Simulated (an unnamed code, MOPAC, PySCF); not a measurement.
Gas-phase reaction in SMILES: O=CO + H+ -> OC=[OH+] (at the carbonyl O; the cation is the C2v conformer, with both O-H bonds pointing towards each other's side, which is not its lowest: turning one O-H outwards lowers the energy)

Wanted: enthalpy released at 298 K on protonation to this conformer, in kcal/mol. The proton affinity proper, which refers to the lowest conformer, is larger. Positive where the reaction releases energy. Set-up: valence correlation only; six Cartesian d functions in 6-31G* and its kin unless marked 5d; non-relativistic; spin-orbit terms left out; dispersion terms only where a functional's name holds one. CBS marks a two-point X^-3 extrapolation of the correlation energy; Hartree-Fock from the larger set. The bracket is a focal-point correction in the basis named. First-principles rows: single points at B3LYP-D3(BJ) geometries (unnamed code), with unscaled harmonic terms from B3LYP/6-31G* at its own minima. Semi-empirical rows: MOPAC heats of formation at their own minima for 298 K, the proton's as measured.

```csv
species,coefficient,"E at M06-2X/6-31G* (5d) (PySCF), Eh","E at M06-2X/def2-TZVPD (PySCF), Eh","H(298 K) - E, kcal/mol","heat of formation at PM6 (MOPAC), kcal/mol"
O=CO,+1,-189.67535,-189.77082,23.86,-87.94
H+,+1,0.00000,0.00000,1.48,365.69
OC=[OH+],-1,-189.96087,-190.05682,31.81,103.15
```

Coupled cluster (unnamed code) is a level with limits of its own, used here on species with T1 under 0.025 (0.045 for open shells) and stable references: RI-MP2/CBS(cc-pVTZ,cc-pVQZ)+[CCSD(T)-MP2]/cc-pVTZ. Value to compare with, RI-MP2/CBS(cc-pVTZ,cc-pVQZ)+[CCSD(T)-MP2]/cc-pVTZ (unnamed code): 173.8 kcal/mol. 1 Eh = 627.5095 kcal/mol.

Problem. Work the quantity out at each level, and compare with RI-MP2/CBS(cc-pVTZ,cc-pVQZ)+[CCSD(T)-MP2]/cc-pVTZ (unnamed code).

Solution. 
- M06-2X/6-31G* (5d): the sum of coefficient times E is 0.28552 Eh, or 179.17 kcal/mol; the thermal terms add -6.47. Result: 172.7 kcal/mol. Its difference against RI-MP2/CBS(cc-pVTZ,cc-pVQZ)+[CCSD(T)-MP2]/cc-pVTZ (unnamed code) is -1.1 kcal/mol.
- M06-2X/def2-TZVPD: the sum of coefficient times E is 0.28600 Eh, or 179.47 kcal/mol; the thermal terms add -6.47. Result: 173.0 kcal/mol. Its difference against RI-MP2/CBS(cc-pVTZ,cc-pVQZ)+[CCSD(T)-MP2]/cc-pVTZ (unnamed code) is -0.8 kcal/mol.
- PM6: the sum of coefficient times heat of formation is 174.60 kcal/mol; it needs no thermal term. Its difference against RI-MP2/CBS(cc-pVTZ,cc-pVQZ)+[CCSD(T)-MP2]/cc-pVTZ (unnamed code) is 0.8 kcal/mol.
